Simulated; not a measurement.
Reactions of C$_{6}$H$_{10}$ (`CC#CCCC`).

Isolated molecules relaxed with PBE0-D4/def2-TZVP; ΔE leaves out vibrations. CCSD(T)/CBS is the MP2 limit (def2-TZVPP, def2-QZVPP) plus CCSD(T) − MP2 in def2-TZVPP, frozen cores. This one scheme is used for every species. Functionals use def2-TZVPP. Triplets are unrestricted, without spin–orbit coupling. One conformer a species, not always the lowest.

```tsv
reaction	RPA@PBE/def2-TZVPP (eV)	PBE0-D4 (eV)	CCSD(T)/CBS(def2) (eV)
`CC#CCCC` → `CC1C=CCC1`	-1.12	-1.18	-1.06
`CC#CCCC` → `CC1CC=CC1`	-1.12	-1.20	-1.07
`CC#CCCC` → `C1C[C@@H]2C[C@@H]2C1`	-0.84	-1.07	-0.79
`CC#CCCC` → `C1=CCCCC1`	-1.25	-1.36	-1.21
`CC#CCCC` → `CC#CCC` + `[CH2]` (triplet)	4.35	4.49	4.53
```

Largest T1 diagnostic: 0.011, for `[CH2]` (triplet).

Wall-clock times of runs on species here: PBE0-D4/def2-TZVP vibrational analysis (7 runs), 1.9 s to 3.4 min each. They ran on 2 to 4 threads of AMD EPYC 7R13 or Intel Xeon Platinum 8488C, plus one NVIDIA H100 GPU for 5 of the runs. Shared hosts and GPUs; development build.
